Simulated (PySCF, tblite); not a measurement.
# C3H7NO: deprotonation, part 4 of 4

tblite 0.8.0 and PySCF 2.14.0. Atoms count from 0. The steps go on from the part before.

## 31. Deprotonation: wB97X-D3(BJ)/def2-SVP

This step combines the energies above: geometries from PBE0-D3(BJ)/ma-def2-SVP, zero-point and thermal terms from PBE0-D3(BJ)/ma-def2-SVP.

The job: settings as JSON, then the geometry in Å.

```
{"job": {"kind": "ac", "geom": {"xc": "PBE0", "basis": "ma-def2-SVP", "d3": "d3bj", "grid": 1}, "hess": 1, "level": {"xc": "wB97X", "basis": "def2-SVP", "d3": "d3bj", "grid": 2}}, "charge": 0, "multiplicity": 1}
C      1.890163     0.090325     0.223652
N      0.534975    -0.373357     0.083184
C     -0.531647     0.472554     0.030092
C     -1.880531    -0.188147    -0.130361
O     -0.417348     1.682947     0.102949
H      1.860990     1.186073     0.283326
H      2.358872    -0.300383     1.140912
H      2.509134    -0.198762    -0.640835
H      0.362047    -1.366578     0.015455
H     -2.528662     0.132546     0.697255
H     -1.840317    -1.286300    -0.151758
H     -2.338077     0.172169    -1.062832
```

Output (the driver's rows laid out field by field):

```text
deprotonation site by site, wB97X-D3(BJ)/def2-SVP // PBE0-D3(BJ)/ma-def2-SVP

row 1
  formula                 C3H6NO
  charge                  -1
  multiplicity            1
  smiles                  C/N=C(/C)[O-]
  kept                    yes
  pieces                  1
  point_group             C1
  atom                    1
  element                 N
  faults                  imaginary_mode
  electronic              1611.1
  enthalpy                1577.68
  free_energy             1548.24
  share_gas               1.0

row 2
  formula                 C3H6NO
  charge                  -1
  multiplicity            1
  smiles                  C=C([O-])NC
  kept                    yes
  pieces                  1
  point_group             C1
  atom                    3
  element                 C
  electronic              1674.46
  enthalpy                1640.88
  free_energy             1611.79
  share_gas               7.354e-12

row 3
  formula                 C3H6NO
  charge                  -1
  multiplicity            1
  smiles                  [CH2-]NC(C)=O
  kept                    yes
  pieces                  1
  point_group             C1
  atom                    0
  element                 C
  electronic              1789.45
  enthalpy                1755.0
  free_energy             1725.88
  share_gas               7.565e-32
```

It took 11 s on 1 thread of Arm Neoverse V1, shared host; peak memory 0.52 GiB.

Energy needed to remove a proton (kJ/mol, gas phase, 298 K for the thermal columns):

```tsv
site	product	electronic	enthalpy	free energy
N1	C/N=C(/C)[O-]	1611.1	1577.7	1548.2
C3	C=C([O-])NC	1674.5	1640.9	1611.8
C0	[CH2-]NC(C)=O	1789.5	1755.0	1725.9
```

The driver flags rows whose values are rough: an imaginary mode (N1).

## 32. Single point (C3H7NO): M06-2X/def2-SVPD

Geometry: PBE0-D3(BJ)/ma-def2-SVP.

The job, as its differences from that of step 31:

```diff
@@ -1,2 +1,2 @@
-{"job": {"kind": "ac", "geom": {"xc": "PBE0", "basis": "ma-def2-SVP", "d3": "d3bj", "grid": 1}, "hess": 1, "level": {"xc": "wB97X", "basis": "def2-SVP", "d3": "d3bj", "grid": 2}}, "charge": 0, "multiplicity": 1}
+{"job": {"kind": "sp", "xc": "M06-2X", "basis": "def2-SVPD", "grid": 2}, "charge": 0, "multiplicity": 1}
 C      1.890163     0.090325     0.223652
```

Output:

```text
coarse grid: 43144 points
cycle   1  E = -248.1077052182  dE =  7.803e-01  |g| = 7.723e-01  |ddm| = 4.672e+00
cycle   2  E = -247.8954081774  dE =  2.123e-01  |g| = 1.335e+00  |ddm| = 2.600e+00
cycle   3  E = -248.2383183172  dE = -3.429e-01  |g| = 7.673e-02  |ddm| = 1.719e+00
cycle   4  E = -248.2393284202  dE = -1.010e-03  |g| = 4.866e-02  |ddm| = 1.513e-01
cycle   5  E = -248.2398245648  dE = -4.961e-04  |g| = 8.952e-03  |ddm| = 6.276e-02
cycle   6  E = -248.2398447189  dE = -2.015e-05  |g| = 4.093e-03  |ddm| = 1.929e-02
cycle   7  E = -248.2398494872  dE = -4.768e-06  |g| = 1.112e-03  |ddm| = 7.834e-03
final grid: 93432 points
cycle   8  E = -248.2396755682  dE = -3.655e-06  |g| = 1.656e-03  |ddm| = 2.271e-02
cycle   9  E = -248.2396752805  dE =  2.877e-07  |g| = 2.262e-03  |ddm| = 4.503e-03
cycle  10  E = -248.2396761959  dE = -9.154e-07  |g| = 2.471e-04  |ddm| = 2.302e-03
cycle  11  E = -248.2396762105  dE = -1.459e-08  |g| = 1.127e-04  |ddm| = 4.011e-04
cycle  12  E = -248.2396762136  dE = -3.098e-09  |g| = 3.472e-05  |ddm| = 2.376e-04
converged SCF energy = -248.2396762136
```

Wall time 9.9 s (1 thread of Arm Neoverse V1, shared host); peak memory 0.57 GiB.

## 33. Single point (C₃H₆NO−, C/N=C(/C)[O-], multiplicity 1): M06-2X/def2-SVPD

Geometry: PBE0-D3(BJ)/ma-def2-SVP.

The job: settings as JSON, then the geometry in Å.

```
{"job": {"kind": "sp", "xc": "M06-2X", "basis": "def2-SVPD", "grid": 2}, "charge": -1, "multiplicity": 1}
C      1.832731     0.089993     0.198453
N      0.511428    -0.450240     0.056504
C     -0.465539     0.436325     0.041062
C     -1.859883    -0.169156    -0.127547
O     -0.405945     1.694118     0.140451
H      1.846038     1.194281     0.301323
H      2.349988    -0.337544     1.083949
H      2.474400    -0.172583    -0.670313
H     -2.507788     0.160977     0.702269
H     -1.824328    -1.268298    -0.158546
H     -2.314137     0.210857    -1.058972
```

Output:

```text
coarse grid: 40672 points
cycle   1  E = -247.5024487312  dE =  5.809e-01  |g| = 7.959e-01  |ddm| = 4.496e+00
cycle   2  E = -247.3772727882  dE =  1.252e-01  |g| = 1.167e+00  |ddm| = 4.607e+00
cycle   3  E = -247.6423748843  dE = -2.651e-01  |g| = 1.473e-01  |ddm| = 3.035e+00
cycle   4  E = -247.6462230670  dE = -3.848e-03  |g| = 7.057e-02  |ddm| = 5.088e-01
cycle   5  E = -247.6472834714  dE = -1.060e-03  |g| = 1.417e-02  |ddm| = 1.898e-01
cycle   6  E = -247.6473335302  dE = -5.006e-05  |g| = 3.729e-03  |ddm| = 3.196e-02
cycle   7  E = -247.6473381075  dE = -4.577e-06  |g| = 8.329e-04  |ddm| = 1.302e-02
final grid: 88056 points
cycle   8  E = -247.6470932563  dE = -3.915e-06  |g| = 1.419e-03  |ddm| = 2.362e-02
cycle   9  E = -247.6470933683  dE = -1.120e-07  |g| = 1.391e-03  |ddm| = 5.707e-03
cycle  10  E = -247.6470938185  dE = -4.502e-07  |g| = 1.884e-04  |ddm| = 2.807e-03
cycle  11  E = -247.6470938254  dE = -6.919e-09  |g| = 9.688e-05  |ddm| = 5.812e-04
converged SCF energy = -247.6470938254
```

It took 7.7 s on 1 thread of Arm Neoverse V1, shared host; peak memory 0.57 GiB.

## 34. Single point (C₃H₆NO−, C=C([O-])NC, multiplicity 1): M06-2X/def2-SVPD

Geometry: PBE0-D3(BJ)/ma-def2-SVP.

The job: settings as JSON, then the geometry in Å.

```
{"job": {"kind": "sp", "xc": "M06-2X", "basis": "def2-SVPD", "grid": 2}, "charge": -1, "multiplicity": 1}
C      1.849500     0.117893     0.317942
N      0.506041    -0.348225     0.496479
C     -0.545753     0.425575    -0.124406
C     -1.676242    -0.292796    -0.514745
O     -0.333693     1.659396    -0.231669
H      1.832319     1.213038     0.421664
H      2.525551    -0.305110     1.083355
H      2.286854    -0.105332    -0.683902
H      0.390602    -1.338535     0.312324
H     -1.761217    -1.370085    -0.336524
H     -2.544644     0.243609    -0.901856
```

Output:

```text
coarse grid: 40672 points
cycle   1  E = -247.4721424584  dE =  6.707e-01  |g| = 8.045e-01  |ddm| = 4.249e+00
cycle   2  E = -247.2974643771  dE =  1.747e-01  |g| = 1.259e+00  |ddm| = 4.926e+00
cycle   3  E = -247.6188602533  dE = -3.214e-01  |g| = 1.511e-01  |ddm| = 3.787e+00
cycle   4  E = -247.6236696612  dE = -4.809e-03  |g| = 5.580e-02  |ddm| = 3.028e-01
cycle   5  E = -247.6244765612  dE = -8.069e-04  |g| = 6.849e-03  |ddm| = 1.410e-01
cycle   6  E = -247.6244915572  dE = -1.500e-05  |g| = 4.072e-03  |ddm| = 3.264e-02
cycle   7  E = -247.6244965848  dE = -5.028e-06  |g| = 1.134e-03  |ddm| = 1.114e-02
final grid: 88056 points
cycle   8  E = -247.6240582773  dE = -3.039e-06  |g| = 1.579e-03  |ddm| = 2.562e-02
cycle   9  E = -247.6240582619  dE =  1.538e-08  |g| = 1.771e-03  |ddm| = 4.989e-03
cycle  10  E = -247.6240589286  dE = -6.667e-07  |g| = 2.039e-04  |ddm| = 2.670e-03
cycle  11  E = -247.6240589386  dE = -1.003e-08  |g| = 9.278e-05  |ddm| = 4.154e-04
cycle  12  E = -247.6240589411  dE = -2.526e-09  |g| = 3.518e-05  |ddm| = 3.440e-04
converged SCF energy = -247.6240589411
```

It took 8.8 s on 1 thread of Arm Neoverse V1, shared host; peak memory 0.57 GiB.

## 35. Single point (C₃H₆NO−, [CH2-]NC(C)=O, multiplicity 1): M06-2X/def2-SVPD

Geometry: PBE0-D3(BJ)/ma-def2-SVP.

The job: settings as JSON, then the geometry in Å.

```
{"job": {"kind": "sp", "xc": "M06-2X", "basis": "def2-SVPD", "grid": 2}, "charge": -1, "multiplicity": 1}
C      1.906579    -0.276940     0.527830
N      0.518406    -0.488797     0.208945
C     -0.415719     0.405169    -0.140286
C     -1.846115    -0.112824    -0.144433
O     -0.200251     1.602806    -0.403391
H      2.525911    -0.978829    -0.068097
H      2.167526     0.757121     0.255557
H      0.150878    -1.395953     0.464982
H     -2.424273     0.375159     0.661357
H     -1.925945    -1.205191    -0.012057
H     -2.327414     0.165167    -1.096166
```

Output:

```text
coarse grid: 40672 points
cycle   1  E = -247.4214197628  dE =  7.287e-01  |g| = 8.315e-01  |ddm| = 4.201e+00
cycle   2  E = -247.2293340686  dE =  1.921e-01  |g| = 1.331e+00  |ddm| = 4.818e+00
cycle   3  E = -247.5819214961  dE = -3.526e-01  |g| = 1.378e-01  |ddm| = 3.420e+00
cycle   4  E = -247.5854384062  dE = -3.517e-03  |g| = 7.375e-02  |ddm| = 3.470e-01
cycle   5  E = -247.5867411485  dE = -1.303e-03  |g| = 1.705e-02  |ddm| = 2.396e-01
cycle   6  E = -247.5868202924  dE = -7.914e-05  |g| = 4.739e-03  |ddm| = 6.094e-02
cycle   7  E = -247.5868290871  dE = -8.795e-06  |g| = 1.138e-03  |ddm| = 3.901e-02
final grid: 88056 points
cycle   8  E = -247.5866042556  dE = -4.092e-06  |g| = 1.683e-03  |ddm| = 3.198e-02
cycle   9  E = -247.5866044672  dE = -2.115e-07  |g| = 1.759e-03  |ddm| = 1.358e-02
cycle  10  E = -247.5866051239  dE = -6.567e-07  |g| = 2.758e-04  |ddm| = 3.074e-03
cycle  11  E = -247.5866051498  dE = -2.593e-08  |g| = 1.742e-04  |ddm| = 1.947e-03
cycle  12  E = -247.5866051639  dE = -1.406e-08  |g| = 4.820e-05  |ddm| = 2.666e-03
cycle  13  E = -247.5866051656  dE = -1.682e-09  |g| = 2.125e-05  |ddm| = 9.160e-04
converged SCF energy = -247.5866051656
```

It took 9.5 s on 1 thread of Arm Neoverse V1, shared host; peak memory 0.57 GiB.

## 36. Deprotonation: M06-2X/def2-SVPD

This step combines the energies above: geometries from PBE0-D3(BJ)/ma-def2-SVP, zero-point and thermal terms from PBE0-D3(BJ)/ma-def2-SVP.

The job: settings as JSON, then the geometry in Å.

```
{"job": {"kind": "ac", "geom": {"xc": "PBE0", "basis": "ma-def2-SVP", "d3": "d3bj", "grid": 1}, "hess": 1, "level": {"xc": "M06-2X", "basis": "def2-SVPD", "grid": 2}}, "charge": 0, "multiplicity": 1}
C      1.890163     0.090325     0.223652
N      0.534975    -0.373357     0.083184
C     -0.531647     0.472554     0.030092
C     -1.880531    -0.188147    -0.130361
O     -0.417348     1.682947     0.102949
H      1.860990     1.186073     0.283326
H      2.358872    -0.300383     1.140912
H      2.509134    -0.198762    -0.640835
H      0.362047    -1.366578     0.015455
H     -2.528662     0.132546     0.697255
H     -1.840317    -1.286300    -0.151758
H     -2.338077     0.172169    -1.062832
```

Output (the driver's rows laid out field by field):

```text
deprotonation site by site, M06-2X/def2-SVPD // PBE0-D3(BJ)/ma-def2-SVP

row 1
  formula                 C3H6NO
  charge                  -1
  multiplicity            1
  smiles                  C/N=C(/C)[O-]
  kept                    yes
  pieces                  1
  point_group             C1
  atom                    1
  element                 N
  faults                  imaginary_mode
  electronic              1555.82
  enthalpy                1522.4
  free_energy             1492.97
  share_gas               1.0

row 2
  formula                 C3H6NO
  charge                  -1
  multiplicity            1
  smiles                  C=C([O-])NC
  kept                    yes
  pieces                  1
  point_group             C1
  atom                    3
  element                 C
  electronic              1616.3
  enthalpy                1582.72
  free_energy             1553.63
  share_gas               2.36e-11

row 3
  formula                 C3H6NO
  charge                  -1
  multiplicity            1
  smiles                  [CH2-]NC(C)=O
  kept                    yes
  pieces                  1
  point_group             C1
  atom                    0
  element                 C
  electronic              1714.64
  enthalpy                1680.19
  free_energy             1651.07
  share_gas               2.005e-28
```

It took 36 s on 1 thread of Arm Neoverse V1, shared host; peak memory 0.57 GiB.

Energy needed to remove a proton (kJ/mol, gas phase, 298 K for the thermal columns):

```tsv
site	product	electronic	enthalpy	free energy
N1	C/N=C(/C)[O-]	1555.8	1522.4	1493.0
C3	C=C([O-])NC	1616.3	1582.7	1553.6
C0	[CH2-]NC(C)=O	1714.6	1680.2	1651.1
```

The driver flags rows whose values are rough: an imaginary mode (N1).

## 37. What came out

This closing draws on all 4 parts.

| quantity | value |
| --- | --- |
| strongest single infrared mode (GFN2-xTB) | 1744 cm⁻¹, 492 km/mol |
| zero-point energy (GFN2-xTB) | 62.2 kcal/mol |
| rotational constants (main isotopes) | 10.08, 3.86, 2.90 GHz |
| ΔH of deprotonation, N1 (wB97X-D3(BJ)/ma-def2-TZVP) | 1531.5 kJ/mol |
| ΔH of deprotonation, C3 (wB97X-D3(BJ)/ma-def2-TZVP) | 1598.0 kJ/mol |
| ΔH of deprotonation, C0 (wB97X-D3(BJ)/ma-def2-TZVP) | 1695.7 kJ/mol |
| ΔH of deprotonation, N1 (wB97X-D3(BJ)/def2-SVP) | 1577.7 kJ/mol |
| ΔH of deprotonation, C3 (wB97X-D3(BJ)/def2-SVP) | 1640.9 kJ/mol |
| ΔH of deprotonation, N1 (M06-2X/def2-SVPD) | 1522.4 kJ/mol |
| ΔH of deprotonation, C3 (M06-2X/def2-SVPD) | 1582.7 kJ/mol |

What this shows: The lowest mode is imaginary (81i cm⁻¹), so the xTB geometry is not a minimum. The strongest single mode, at 1744 cm⁻¹, moves mainly C2 and O4. GFN2-xTB is a fitted tight-binding method: band positions and strengths are rough. Its intensities can rank the bands wrongly. Relaxing lowered the energy by 0.023 eV in 3 steps; the close pair that moved most is C3–H10, from 1.086 to 1.099 Å (PBE0/ma-def2-SVP). At wB97X-D3(BJ)/ma-def2-TZVP the ΔH of deprotonation runs from 1531.5 kJ/mol (N1) to 1695.7 kJ/mol (C0). The driver flags rows whose values are rough: an imaginary mode (N1). At wB97X-D3(BJ)/def2-SVP the ΔH of deprotonation runs from 1577.7 kJ/mol (N1) to 1755.0 kJ/mol (C0). def2-SVP has no diffuse functions, so free anions lie too high and their energies here are off. At M06-2X/def2-SVPD the ΔH of deprotonation runs from 1522.4 kJ/mol (N1) to 1680.2 kJ/mol (C0).
